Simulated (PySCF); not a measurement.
Species: C4H5NO.
SMILES with atom numbers: `[NH2:1][c:2]1[cH:3][cH:4][o:5][cH:6]1` (hydrogens: H7, H8 on N1; H9 on C3; H10 on C4; H11 on C6)

The same species was optimised twice, with GFN2-xTB and with PBE0-D3(BJ)/def2-SVP (PySCF), and the same property calculations (PySCF, gas phase) were run on both structures.

```json
{"coordinate": "C2–C3 (Å)", "GFN2-xTB": "1.424", "PBE0-D3(BJ)/def2-SVP": "1.436", "change": "+0.012"}
{"coordinate": "O5–C6 (Å)", "GFN2-xTB": "1.354", "PBE0-D3(BJ)/def2-SVP": "1.359", "change": "+0.005"}
{"coordinate": "C3–C4 (Å)", "GFN2-xTB": "1.360", "PBE0-D3(BJ)/def2-SVP": "1.363", "change": "+0.003"}
{"coordinate": "C2–C6 (Å)", "GFN2-xTB": "1.367", "PBE0-D3(BJ)/def2-SVP": "1.371", "change": "+0.004"}
{"coordinate": "N1–C2 (Å)", "GFN2-xTB": "1.387", "PBE0-D3(BJ)/def2-SVP": "1.388", "change": "+0.001"}
{"coordinate": "C4–O5 (Å)", "GFN2-xTB": "1.339", "PBE0-D3(BJ)/def2-SVP": "1.339", "change": "0.000"}
{"coordinate": "N1–C2–C6 (°)", "GFN2-xTB": "128.2", "PBE0-D3(BJ)/def2-SVP": "128.8", "change": "+0.6"}
{"coordinate": "C4–O5–C6 (°)", "GFN2-xTB": "107.0", "PBE0-D3(BJ)/def2-SVP": "107.6", "change": "+0.6"}
{"coordinate": "N1–C2–C3 (°)", "GFN2-xTB": "126.2", "PBE0-D3(BJ)/def2-SVP": "125.7", "change": "-0.5"}
{"coordinate": "C2–C6–O5 (°)", "GFN2-xTB": "110.5", "PBE0-D3(BJ)/def2-SVP": "110.2", "change": "-0.3"}
{"coordinate": "C3–C4–O5 (°)", "GFN2-xTB": "111.1", "PBE0-D3(BJ)/def2-SVP": "110.9", "change": "-0.2"}
{"coordinate": "C3–C2–C6 (°)", "GFN2-xTB": "105.5", "PBE0-D3(BJ)/def2-SVP": "105.5", "change": "0.0"}
{"coordinate": "C2–C3–C4 (°)", "GFN2-xTB": "106.0", "PBE0-D3(BJ)/def2-SVP": "106.0", "change": "0.0"}
```

Rotational constants: A = 9266, B = 3537, C = 2566 MHz (GFN2-xTB) against A = 9181, B = 3514, C = 2549 MHz (PBE0-D3(BJ)/def2-SVP).

On the GFN2-xTB structure: lowest singlet, TDDFT (eV) 5.38 [CAM-B3LYP/def2-SVPD]; lowest triplet, Tamm–Dancoff (eV) 3.79 [CAM-B3LYP/def2-SVPD]; isotropic polarisability (au) 55.9 [CAM-B3LYP/def2-SVPD]; HOMO (eV) -7.10 [CAM-B3LYP/def2-SVPD]; LUMO (eV) 1.37 [CAM-B3LYP/def2-SVPD]; dipole (D) 1.82 [CAM-B3LYP/def2-SVPD]; HOMO (eV) -5.72 [PBE0/pcSseg-1]; LUMO (eV) 0.62 [PBE0/pcSseg-1]; dipole (D) 1.91 [PBE0/pcSseg-1]; GIAO shielding of N1 (ppm) 217.1 [PBE0/pcSseg-1]; GIAO shielding of C2 (ppm) 45.2 [PBE0/pcSseg-1]; GIAO shielding of C3 (ppm) 77.2 [PBE0/pcSseg-1]; GIAO shielding of C4 (ppm) 40.2 [PBE0/pcSseg-1]; GIAO shielding of O5 (ppm) 59.3 [PBE0/pcSseg-1]; GIAO shielding of C6 (ppm) 58.9 [PBE0/pcSseg-1].

Question: What do these properties become on the PBE0-D3(BJ)/def2-SVP structure?

Answer: 
| property | level | on GFN2-xTB | on PBE0-D3(BJ)/def2-SVP | change |
| --- | --- | --- | --- | --- |
| lowest singlet, TDDFT (eV) | CAM-B3LYP/def2-SVPD | 5.38 | 5.41 | +0.03 |
| lowest triplet, Tamm–Dancoff (eV) | CAM-B3LYP/def2-SVPD | 3.79 | 3.82 | +0.03 |
| isotropic polarisability (au) | CAM-B3LYP/def2-SVPD | 55.9 | 56.5 | +0.6 |
| HOMO (eV) | CAM-B3LYP/def2-SVPD | -7.10 | -7.15 | -0.05 |
| LUMO (eV) | CAM-B3LYP/def2-SVPD | 1.37 | 1.36 | -0.01 |
| dipole (D) | CAM-B3LYP/def2-SVPD | 1.82 | 1.79 | -0.03 |
| energy, GFN2-xTB geometry as zero (kcal/mol) | CAM-B3LYP/def2-SVPD | 0.0 | -0.5 | -0.5 |
| HOMO (eV) | PBE0/pcSseg-1 | -5.72 | -5.77 | -0.05 |
| LUMO (eV) | PBE0/pcSseg-1 | 0.62 | 0.60 | -0.02 |
| dipole (D) | PBE0/pcSseg-1 | 1.91 | 1.88 | -0.03 |
| energy, GFN2-xTB geometry as zero (kcal/mol) | PBE0/pcSseg-1 | 0.0 | -0.3 | -0.3 |
| GIAO shielding of N1 (ppm) | PBE0/pcSseg-1 | 217.1 | 215.6 | -1.5 |
| GIAO shielding of C2 (ppm) | PBE0/pcSseg-1 | 45.2 | 44.4 | -0.8 |
| GIAO shielding of C3 (ppm) | PBE0/pcSseg-1 | 77.2 | 75.3 | -1.9 |
| GIAO shielding of C4 (ppm) | PBE0/pcSseg-1 | 40.2 | 39.0 | -1.2 |
| GIAO shielding of O5 (ppm) | PBE0/pcSseg-1 | 59.3 | 56.3 | -3.0 |
| GIAO shielding of C6 (ppm) | PBE0/pcSseg-1 | 58.9 | 57.6 | -1.3 |

The heavy atoms differ by 0.008 Å rms after alignment. Among bonds between heavy atoms C2–C3 changes most (+0.012 Å). Changes are differences of the printed values. Neither structure is proved a minimum here.

Shape of the structure used: `[NH2:1][c:2]1[cH:3][cH:4][o:5][cH:6]1`: H–N1–C2–C3 -162°, H–N1–C2–C3 -35°.

Wall times with 11 atoms in the input: PBE0/pcSseg-1 NMR shielding (2 runs), 13 s each; PBE0-D3(BJ)/def2-SVP geometry optimisation, 24 s; TDDFT CAM-B3LYP/def2-SVPD (2 runs), 18 to 40 s each. They ran on one thread of Intel Xeon Platinum 8375C (where recorded). Each time covers all that its run computed. Some hosts were shared with other jobs.
